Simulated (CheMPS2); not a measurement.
# A workflow on CH4N (methyl amino radical), part 2 of 4

CheMPS2 1.8.12.

### 3 The energy at DMRG/STO-6G (ground state) (run 3)

The input, integrals.py:

```python
import numpy as np
from pyscf import ao2mo, gto, lo, mcscf, scf
from pyscf.tools import fcidump

mol = gto.M(atom=[
    ("C", (-0.068100, -0.273300, -0.237300)),
    ("N", (-0.284200, 0.423100, 0.992400)),
    ("H", (-0.267300, 0.373500, -1.106000)),
    ("H", (-0.712900, -1.151300, -0.303700)),
    ("H", (0.978900, -0.597100, -0.342200)),
    ("H", (0.353600, 1.225100, 0.996700)),
], basis="sto-6g", charge=0, spin=1, verbose=3, max_memory=2000)
print("basis functions          = %d" % (mol.nao))
mf = scf.ROHF(mol)
mf.conv_tol = 1e-10
mf.max_cycle = 200
mf.kernel()
if not mf.converged:
    mf = mf.newton().run(mf.mo_coeff, mf.mo_occ)
print(f"E(SCF)                   = {mf.e_tot:.10f}")
# split localisation
mo = mf.mo_coeff.copy()
for a, b in ((2, 8), (9, 14)):
    if b - a > 1:
        mo[:, a:b] = lo.PM(mol, mo[:, a:b]).kernel()
mf.mo_coeff = mo
# FCIDUMP for the DMRG program
cas = mcscf.CASCI(mf, 12, 13)
h1, ecore = cas.get_h1eff()
fcidump.from_integrals("FCIDUMP", h1, cas.get_h2eff(), 12, 13, nuc=ecore, ms=1)
```

The input, dmrg.input:

```
FCIDUMP = FCIDUMP
GROUP = 0
MULTIPLICITY = 2
NELECTRONS = 13
IRREP = 0
EXCITATION = 0
SWEEP_STATES = 10, 20, 20
SWEEP_ENERGY_CONV = 1e-04, 1e-04, 1e-06
SWEEP_MAX_SWEEPS = 3, 4, 6
SWEEP_NOISE_PREFAC = 0.05, 0.005, 0.0
SWEEP_DVDSON_RTOL = 3e-05, 3e-05, 3e-06
NOCC = 0
NACT = 12
NVIR = 0
MOLCAS_FIEDLER = TRUE
PRINT_CORR = FALSE
TMP_FOLDER = .
```

Run with:

```console
$ python integrals.py && chemps2 --file=dmrg.input
```

The log of the run:

```text
$ python integrals.py
basis functions          = 14
converged SCF energy = -94.3272210703745
E(SCF)                   = -94.3272210704

$ chemps2 --file=dmrg.input

Running chemps2 version 1.8.12 () with the following options:

   FCIDUMP            = FCIDUMP
   GROUP              = c1
   MULTIPLICITY       = 2
   NELECTRONS         = 13
   IRREP              = A
   EXCITATION         = 0
   SWEEP_STATES       = [ 10 ; 20 ; 20 ]
   SWEEP_ENERGY_CONV  = [ 0.0001 ; 0.0001 ; 1e-06 ]
   SWEEP_MAX_SWEEPS   = [ 3 ; 4 ; 6 ]
   SWEEP_NOISE_PREFAC = [ 0.05 ; 0.005 ; 0 ]
   SWEEP_DVDSON_RTOL  = [ 3e-05 ; 3e-05 ; 3e-06 ]
   NOCC               = [ 0 ]
   NACT               = [ 12 ]
   NVIR               = [ 0 ]
   MOLCAS_2RDM        =
   MOLCAS_3RDM        =
   MOLCAS_F4RDM       =
   MOLCAS_FOCK        =
   MOLCAS_FIEDLER     = TRUE
   MOLCAS_MPS         = FALSE
   MOLCAS_STATE_AVG   = FALSE
   PRINT_CORR         = FALSE
   TMP_FOLDER         = .

CheMPS2::Hamiltonian : Reading FCIDUMP file FCIDUMP
CheMPS2::Hamiltonian : Finished reading FCIDUMP file FCIDUMP
   EdmistonRuedenberg::FiedlerGlobal : Cost function at start = 130.711297628389
   EdmistonRuedenberg::FiedlerGlobal : Cost function at end   = 26.0438895051856
   EdmistonRuedenberg::FiedlerGlobal : Reordering = [ 1, 11, 5, 10, 3, 8, 9, 0, 6, 4, 2, 7 ].

   CheMPS2: a spin-adapted implementation of DMRG for ab initio quantum chemistry

   Stats: nIt(DAVIDSON) = 15
Energy at sites (10, 11) is -90.0535609058979
   Stats: nIt(DAVIDSON) = 11
Energy at sites (9, 10) is -90.4123007517247
   Stats: nIt(DAVIDSON) = 14
Energy at sites (8, 9) is -90.4682154085842
   Stats: nIt(DAVIDSON) = 24
Energy at sites (7, 8) is -91.0873265144226
   Stats: nIt(DAVIDSON) = 20
Energy at sites (6, 7) is -91.8602251463098
   Stats: nIt(DAVIDSON) = 20
Energy at sites (5, 6) is -92.0995381995183
   Stats: nIt(DAVIDSON) = 17
Energy at sites (4, 5) is -92.6453444487217
   Stats: nIt(DAVIDSON) = 17
Energy at sites (3, 4) is -93.0967752788916
   Stats: nIt(DAVIDSON) = 13
Energy at sites (2, 3) is -94.26395584836
   Stats: nIt(DAVIDSON) = 3
Energy at sites (1, 2) is -94.2637795690769
******************************************************************
***  Information on left sweep 0 of instruction 0:
***     Elapsed wall time        = 3.667394 seconds
***     Minimum energy           = -94.26395584836
***     Maximum discarded weight = 0
******************************************************************
   Stats: nIt(DAVIDSON) = 1
Energy at sites (0, 1) is -94.2637795690769
   Stats: nIt(DAVIDSON) = 1
Energy at sites (1, 2) is -94.263779569077
   Stats: nIt(DAVIDSON) = 6
Energy at sites (2, 3) is -94.263955848523
   Stats: nIt(DAVIDSON) = 7
Energy at sites (3, 4) is -94.2641594477873
   Stats: nIt(DAVIDSON) = 7
Energy at sites (4, 5) is -94.269369188288
   Stats: nIt(DAVIDSON) = 6
Energy at sites (5, 6) is -94.2697272699875
   Stats: nIt(DAVIDSON) = 7
Energy at sites (6, 7) is -94.2891650801172
   Stats: nIt(DAVIDSON) = 10
Energy at sites (7, 8) is -94.4291858699081
   Stats: nIt(DAVIDSON) = 9
Energy at sites (8, 9) is -94.4337773639508
   Stats: nIt(DAVIDSON) = 6
Energy at sites (9, 10) is -94.4333495882194
******************************************************************
***  Information on right sweep 0 of instruction 0:
***     Elapsed wall time        = 0.398505 seconds
***     Minimum energy           = -94.4337773639508
***     Maximum discarded weight = 0.00023881989900176
***     Energy difference with respect to previous leftright sweep = 94.4333495882194
******************************************************************
[... 10 site updates ...]
******************************************************************
***  Information on left sweep 1 of instruction 0:
***     Elapsed wall time        = 0.244519 seconds
***     Minimum energy           = -94.4361193616148
***     Maximum discarded weight = 0.000396013355624552
******************************************************************
[... 10 site updates ...]
******************************************************************
***  Information on right sweep 1 of instruction 0:
***     Elapsed wall time        = 0.220919 seconds
***     Minimum energy           = -94.4363318039426
***     Maximum discarded weight = 0.000220360024905763
***     Energy difference with respect to previous leftright sweep = 0.0029822157232644
******************************************************************
[... 10 site updates ...]
******************************************************************
***  Information on left sweep 2 of instruction 0:
***     Elapsed wall time        = 0.231856 seconds
***     Minimum energy           = -94.4366553714009
***     Maximum discarded weight = 0.000216650781355567
******************************************************************
[... 10 site updates ...]
******************************************************************
***  Information on right sweep 2 of instruction 0:
***     Elapsed wall time        = 0.224453 seconds
***     Minimum energy           = -94.436690936319
***     Maximum discarded weight = 0.000221186984967386
***     Energy difference with respect to previous leftright sweep = 6.59199487955675e-05
******************************************************************
***  Information on completed instruction 0:
***     The reduced virtual dimension DSU(2)               = 10
***     The total number of reduced MPS variables          = 494
***     Minimum energy encountered during all instructions = -94.436690936319
***     Minimum energy encountered during the last sweep   = -94.436690936319
***     Maximum discarded weight during the last sweep     = 0.000221186984967386
******************************************************************
[... 10 site updates ...]
******************************************************************
***  Information on left sweep 0 of instruction 1:
***     Elapsed wall time        = 0.298849 seconds
***     Minimum energy           = -94.4400191999237
***     Maximum discarded weight = 1.64049921049853e-05
******************************************************************
[... 10 site updates ...]
******************************************************************
***  Information on right sweep 0 of instruction 1:
***     Elapsed wall time        = 0.325043 seconds
***     Minimum energy           = -94.4417445155799
***     Maximum discarded weight = 0.000156384443961141
***     Energy difference with respect to previous leftright sweep = 0.00533153760488858
******************************************************************
[... 10 site updates ...]
******************************************************************
***  Information on left sweep 1 of instruction 1:
***     Elapsed wall time        = 0.289795 seconds
***     Minimum energy           = -94.442226014408
***     Maximum discarded weight = 0.000185496563600888
******************************************************************
[... 10 site updates ...]
******************************************************************
***  Information on right sweep 1 of instruction 1:
***     Elapsed wall time        = 0.289295 seconds
***     Minimum energy           = -94.4422926692693
***     Maximum discarded weight = 0.000201303785936749
***     Energy difference with respect to previous leftright sweep = 0.000128493693154041
******************************************************************
[... 10 site updates ...]
******************************************************************
***  Information on left sweep 2 of instruction 1:
***     Elapsed wall time        = 0.283799 seconds
***     Minimum energy           = -94.4422982871941
***     Maximum discarded weight = 0.000201407317634402
******************************************************************
[... 10 site updates ...]
******************************************************************
***  Information on right sweep 2 of instruction 1:
***     Elapsed wall time        = 0.28901 seconds
***     Minimum energy           = -94.442331419369
***     Maximum discarded weight = 0.000215521416507728
***     Energy difference with respect to previous leftright sweep = 5.5082867334022e-06
******************************************************************
***  Information on completed instruction 1:
***     The reduced virtual dimension DSU(2)               = 20
***     The total number of reduced MPS variables          = 1610
***     Minimum energy encountered during all instructions = -94.442331419369
***     Minimum energy encountered during the last sweep   = -94.442331419369
***     Maximum discarded weight during the last sweep     = 0.000215521416507728
******************************************************************
[... 10 site updates ...]
******************************************************************
***  Information on left sweep 0 of instruction 2:
***     Elapsed wall time        = 0.39018 seconds
***     Minimum energy           = -94.442332064914
***     Maximum discarded weight = 0.000215450988366499
******************************************************************
[... 10 site updates ...]
******************************************************************
***  Information on right sweep 0 of instruction 2:
***     Elapsed wall time        = 0.39307 seconds
***     Minimum energy           = -94.4423589368869
***     Maximum discarded weight = 0.000227618463243689
***     Energy difference with respect to previous leftright sweep = 3.63666366354209e-06
******************************************************************
[... 10 site updates ...]
******************************************************************
***  Information on left sweep 1 of instruction 2:
***     Elapsed wall time        = 0.374864 seconds
***     Minimum energy           = -94.4423592279871
***     Maximum discarded weight = 0.000227115035110867
******************************************************************
[... 10 site updates ...]
******************************************************************
***  Information on right sweep 1 of instruction 2:
***     Elapsed wall time        = 0.393767 seconds
***     Minimum energy           = -94.4423832649791
***     Maximum discarded weight = 0.000238034836710676
***     Energy difference with respect to previous leftright sweep = 3.87967136816769e-06
******************************************************************
[... 10 site updates ...]
******************************************************************
***  Information on left sweep 2 of instruction 2:
***     Elapsed wall time        = 0.375184 seconds
***     Minimum energy           = -94.4423830940641
***     Maximum discarded weight = 0.000236730690903634
******************************************************************
[... 10 site updates ...]
******************************************************************
***  Information on right sweep 2 of instruction 2:
***     Elapsed wall time        = 0.392152 seconds
***     Minimum energy           = -94.442408337884
***     Maximum discarded weight = 0.000211606165602474
***     Energy difference with respect to previous leftright sweep = 6.20897635741358e-05
******************************************************************
[... 10 site updates ...]
******************************************************************
***  Information on left sweep 3 of instruction 2:
***     Elapsed wall time        = 0.388038 seconds
***     Minimum energy           = -94.4426077862784
***     Maximum discarded weight = 0.0002143990884409
******************************************************************
[... 10 site updates ...]
******************************************************************
***  Information on right sweep 3 of instruction 2:
***     Elapsed wall time        = 0.411836 seconds
***     Minimum energy           = -94.4428113197174
***     Maximum discarded weight = 0.000246172762509643
***     Energy difference with respect to previous leftright sweep = 0.000536118160582078
******************************************************************
[... 10 site updates ...]
******************************************************************
***  Information on left sweep 4 of instruction 2:
***     Elapsed wall time        = 0.383134 seconds
***     Minimum energy           = -94.4429890690085
***     Maximum discarded weight = 0.000234935433142891
******************************************************************
[... 10 site updates ...]
******************************************************************
***  Information on right sweep 4 of instruction 2:
***     Elapsed wall time        = 0.387884 seconds
***     Minimum energy           = -94.4429929394069
***     Maximum discarded weight = 0.00023155768305591
***     Energy difference with respect to previous leftright sweep = 1.4603560785531e-05
******************************************************************
[... 10 site updates ...]
******************************************************************
***  Information on left sweep 5 of instruction 2:
***     Elapsed wall time        = 0.381639 seconds
***     Minimum energy           = -94.4429929514688
***     Maximum discarded weight = 0.00023144486910376
******************************************************************
[... 10 site updates ...]
******************************************************************
***  Information on right sweep 5 of instruction 2:
***     Elapsed wall time        = 0.388196 seconds
***     Minimum energy           = -94.4429929602492
***     Maximum discarded weight = 0.000231397465236618
***     Energy difference with respect to previous leftright sweep = 5.01268004882149e-08
******************************************************************
***  Information on completed instruction 2:
***     The reduced virtual dimension DSU(2)               = 20
***     The total number of reduced MPS variables          = 1613
***     Minimum energy encountered during all instructions = -94.4429929602492
***     Minimum energy encountered during the last sweep   = -94.4429929602492
***     Maximum discarded weight during the last sweep     = 0.000231397465236618
******************************************************************
```

Run time: 13 s. Hardware: 1 thread of Arm Neoverse V2, shared host; peak memory 0.12 GiB.

Runs 4 to 11 aren't shown in full; the table further down has their settings and results.

(Part 2 of 4 ends here.)
